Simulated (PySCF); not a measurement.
# Identify the compound

An unknown has the formula C2H3N3. Its calculated NMR data are:

¹H NMR (500 MHz, computed): δ 11.21 (br s, 1H), 7.89 (d, J = 1.3 Hz, 1H), 7.71 (d, J = 1.3 Hz, 1H).

¹³C{¹H} NMR (computed): δ 136.1 (CH), 126.9 (CH).

PySCF 2.14 calculation with J couplings at B3LYP/pcJ-1, PBE0/pcSseg-1 with gauge-including orbitals and GFN2-xTB geometry; no solvent, no relativistic terms, one conformer.

Scale: ¹H, ¹³C vs TMS (reference shieldings calculated alike).

Propose a structure and justify it.

Answers


- Rings plus π bonds: 3 (1 ring in the answer).
- 2 carbon signals for 2 carbons: no two carbons are equivalent.
- Carbon types of the structure: 2 × CH, leaving 1 H on heteroatoms.
- δC 136.1, 126.9: aromatic CH next to a ring nitrogen.
- δH 11.21: hydrogen on a pyrrole-type ring nitrogen; labile proton, position sensitive to the medium.
- δH 7.89, 7.71: hydrogen on an aromatic CH next to a ring nitrogen; aromatic region.

These data were computed for SMILES [nH]1ccnn1.

The shifts were computed for this structure.

The OH or NH signal is concentration- and solvent-dependent in practice; the value given is the gas-phase one. Multiplet labels drop couplings under 1 Hz and merge nearly equal ones. Unscaled 3J(H,H) at this level run about 10 % above measured values. Shifts are as computed. Against solution values, carbons near 30 ppm lie about +3 ppm off and those near 130 ppm about +5 ppm. Of 1211 compounds with measured shifts, 218 miss one by over three times the rms of a fit or turn the order of signals round; such compounds aren't used in these exercises. Couplings to exchangeable protons are dropped.

Wall time of the runs with 8 atoms in the input: PBE0/pcSseg-1 NMR shielding, 4.7 s; B3LYP/pcJ-1 indirect spin-spin coupling, 12 s. They ran on one thread (processor not recorded). The times give a sense of scale, and aren't a controlled comparison.
